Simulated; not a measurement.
**Nudged elastic band run: CH$_{6}$BF**

input.yaml

```yaml
crystal:
  periodic: [false, false, false]
  atoms:
    - { symbol: B, position_ang: [-0.711471, -0.262047, -0.399903] }
    - { symbol: C, position_ang: [0.622972, -0.54958, 0.389133] }
    - { symbol: H, position_ang: [-1.767266, -0.312644, 0.190427] }
    - { symbol: H, position_ang: [-0.71936, -0.380102, -1.604903] }
    - { symbol: H, position_ang: [0.263736, 1.813095, 0.050623] }
    - { symbol: F, position_ang: [-0.554129, 1.785683, -0.385971] }
    - { symbol: H, position_ang: [1.550644, -0.244196, -0.123705] }
    - { symbol: H, position_ang: [0.639913, -0.196046, 1.433569] }
    - { symbol: H, position_ang: [0.674763, -1.654064, 0.450731] }
magnetization:
  spin_polarized: true
basis:
  gaussian: { orbitals: def2-SVP }
hamiltonian:
  xc: pbe0
  dispersion: d4
neb:
  order_check: false
  images: 5
  f_tol: 0.2
  max_iterations: 60
  final_atoms:
    - { symbol: B, position_ang: [-1.56443912, 0.26697855, -0.91406249] }
    - { symbol: C, position_ang: [1.24864667, -0.25090077, 0.73162761] }
    - { symbol: H, position_ang: [-2.17688033, -0.24396557, -0.00546872] }
    - { symbol: H, position_ang: [-1.12278205, -0.33558436, -1.86463303] }
    - { symbol: H, position_ang: [0.86285422, 0.74110434, 0.46114753] }
    - { symbol: F, position_ang: [-1.38580592, 1.57264525, -0.87716498] }
    - { symbol: H, position_ang: [2.25020518, -0.38022964, 0.30095582] }
    - { symbol: H, position_ang: [1.30273622, -0.33380872, 1.82500996] }
    - { symbol: H, position_ang: [0.58526714, -1.03614008, 0.3425893] }
  initial_path:
    images:
      - { positions_ang: [[-0.711471, -0.262047, -0.399903], [0.622972, -0.54958, 0.389133], [-1.767266, -0.312644, 0.190427], [-0.71936, -0.380102, -1.604903], [0.263736, 1.813095, 0.050623], [-0.554129, 1.785683, -0.385971], [1.550644, -0.244196, -0.123705], [0.639913, -0.196046, 1.433569], [0.674763, -1.654064, 0.450731]] }
      - { positions_ang: [[-0.7500444, -0.16818952, -0.42524724], [0.65999948, -0.49119095, 0.40738085], [-1.7724154, -0.27020159, 0.181712], [-0.73395638, -0.34596121, -1.60463539], [0.22553031, 1.48494457, 0.04750452], [-0.55969345, 1.75036643, -0.39650795], [1.5937154, -0.20470824, -0.09319661], [0.67879613, -0.16791036, 1.45528984], [0.65787031, -1.58705013, 0.427701]] }
      - { positions_ang: [[-0.7886178, -0.07433204, -0.45059148], [0.69702696, -0.4328019, 0.4256287], [-1.7775648, -0.22775919, 0.17299699], [-0.74855276, -0.31182042, -1.60436779], [0.18732462, 1.15679413, 0.04438603], [-0.5652579, 1.71504986, -0.4070449], [1.6367868, -0.16522048, -0.06268823], [0.71767925, -0.13977471, 1.47701068], [0.64097762, -1.52003625, 0.40467099]] }
      - { positions_ang: [[-0.8271912, 0.01952544, -0.47593572], [0.73405444, -0.37441286, 0.44387655], [-1.7827142, -0.18531678, 0.16428199], [-0.76314913, -0.27767963, -1.60410018], [0.14911894, 0.8286437, 0.04126755], [-0.57082235, 1.67973329, -0.41758185], [1.67985819, -0.12573272, -0.03217984], [0.75656238, -0.11163907, 1.49873152], [0.62408493, -1.45302238, 0.38164099]] }
      - { positions_ang: [[-1.07294051, 0.10200981, -0.62197797], [0.90558518, -0.33324216, 0.53979357], [-1.91410291, -0.20486638, 0.10769842], [-0.88302677, -0.29698121, -1.69094446], [0.3870307, 0.79946391, 0.18122755], [-0.84248354, 1.64403728, -0.57077623], [1.86997386, -0.21056503, 0.07886538], [0.93862033, -0.18569562, 1.607491], [0.61114567, -1.31406161, 0.36862376]] }
      - { positions_ang: [[-1.31868982, 0.18449418, -0.76802023], [1.07711592, -0.29207147, 0.63571059], [-2.04549162, -0.22441598, 0.05111485], [-1.00290441, -0.31628278, -1.77778874], [0.62494246, 0.77028413, 0.32118754], [-1.11414473, 1.60834126, -0.72397061], [2.06008952, -0.29539733, 0.1899106], [1.12067827, -0.25975217, 1.71625048], [0.5982064, -1.17510085, 0.35560653]] }
      - { positions_ang: [[-1.56443912, 0.26697855, -0.91406249], [1.24864667, -0.25090077, 0.73162761], [-2.17688033, -0.24396557, -0.00546872], [-1.12278205, -0.33558436, -1.86463303], [0.86285422, 0.74110434, 0.46114753], [-1.38580592, 1.57264525, -0.87716498], [2.25020518, -0.38022964, 0.30095582], [1.30273622, -0.33380872, 1.82500996], [0.58526714, -1.03614008, 0.3425893]] }
```

Launched with:

```bash
$ dft run input.yaml --threads 2 --pin off --max-ram 3072MiB --backend cpu --events-out ev --progress --plain --runs-dir out
```

Output, in part (warnings, iteration lines, the closing report on the highest movable image, with atoms numbered from 0):

```
NEB end point (image 0): max|allowed force component| = 1.702e-2 eV/Å (the criterion of neb.relax_end_points is 4.000e-2)
NEB end point (image 6): max|allowed force component| = 2.042e-3 eV/Å (the criterion of neb.relax_end_points is 4.000e-2)
NEB iter   1: max|band force component| = 4.898e0 eV/Å  barrier→ = 0.7266 eV  barrier← = 2.1623 eV  Δτ_max = 0.1944 Å  (170 SCF iters)
NEB iter   2: max|band force component| = 3.309e0 eV/Å  barrier→ = 0.6566 eV  barrier← = 2.0923 eV  Δτ_max = 0.2000 Å  (147 SCF iters)
NEB iter   3: max|band force component| = 3.415e0 eV/Å  barrier→ = 0.9707 eV  barrier← = 2.4064 eV  Δτ_max = 0.0994 Å  (161 SCF iters)
NEB iter   4: max|band force component| = 1.854e0 eV/Å  barrier→ = 0.8025 eV  barrier← = 2.2382 eV  Δτ_max = 0.1003 Å  (143 SCF iters)
NEB iter   5: max|band force component| = 8.472e-1 eV/Å  barrier→ = 0.5227 eV  barrier← = 1.9584 eV  Δτ_max = 0.0896 Å  (141 SCF iters)
NEB iter   6: max|band force component| = 8.634e-1 eV/Å  barrier→ = 0.4451 eV  barrier← = 1.8808 eV  Δτ_max = 0.0452 Å  (144 SCF iters)
NEB iter   7: max|band force component| = 9.068e-1 eV/Å  barrier→ = 0.3919 eV  barrier← = 1.8276 eV  CI = image 2  Δτ_max = 0.0892 Å  (146 SCF iters)
NEB iter   8: max|band force component| = 5.827e-1 eV/Å  barrier→ = 0.5008 eV  barrier← = 1.9365 eV  CI = image 2  Δτ_max = 0.0287 Å  (139 SCF iters)
NEB iter   9: max|band force component| = 3.323e-1 eV/Å  barrier→ = 0.4951 eV  barrier← = 1.9308 eV  CI = image 2  Δτ_max = 0.0204 Å  (135 SCF iters)
NEB iter  10: max|band force component| = 1.306e-1 eV/Å  barrier→ = 0.4905 eV  barrier← = 1.9262 eV  CI = image 2  Δτ_max = 0.0000 Å  (252 SCF iters)
Total energy: -4518.45623315 eV, -166.0502038485 hartree
Atom 0 at    -0.769402     0.014086    -0.443995 Å, force     0.091628     0.106031     0.042372 eV/Å
Atom 1 at     0.681236    -0.321565     0.413776 Å, force    -0.103198     0.028159    -0.063236 eV/Å
Atom 2 at    -1.728849    -0.262240     0.231343 Å, force    -0.006310    -0.007387    -0.002878 eV/Å
Atom 3 at    -0.679984    -0.344695    -1.591489 Å, force    -0.004123    -0.008492    -0.001954 eV/Å
Atom 4 at     0.215550     0.970697     0.067253 Å, force    -0.017484    -0.111945     0.008184 eV/Å
Atom 5 at    -0.580151     1.638055    -0.414413 Å, force    -0.008181    -0.043077    -0.005184 eV/Å
Atom 6 at     1.663785    -0.160978    -0.056458 Å, force     0.008778     0.007658     0.019480 eV/Å
Atom 7 at     0.726712    -0.134504     1.496835 Å, force     0.028178     0.013911    -0.002044 eV/Å
Atom 8 at     0.470905    -1.398757     0.297148 Å, force     0.010712     0.015143     0.005260 eV/Å
Dipole moment:     0.393279    -0.179421     0.230688 e Å
```

It converged. The threshold of 0.2 eV/Å is loose, so the images may lie well off the minimum-energy path. Another band between the same ends (5 images) ends at a top of the same energy, where a vibrational analysis finds 1 clearly imaginary mode. The orbitals stay closed-shell, which can raise the energy where a bond breaks towards radicals; this wasn't checked here.

Final band (atoms are numbered from 1 in the order of the input):

```csv
image,path coordinate (Å),energy (kcal/mol),B1–C2 (Å),H5–F6 (Å),B1–F6 (Å)
0,0.00,0.0,1.58,0.93,2.05
1,0.52,2.5,1.60,0.95,1.91
2,1.05,11.3,1.72,1.14,1.64
3,1.63,-14.9,2.08,1.66,1.40
4,2.22,-29.1,2.53,2.08,1.33
5,2.81,-32.6,2.94,2.46,1.32
6,3.39,-33.1,3.30,2.75,1.32
```

The run took 73 s on 2 threads of Arm Neoverse V2, on a shared host, peak memory 0.17 GiB.
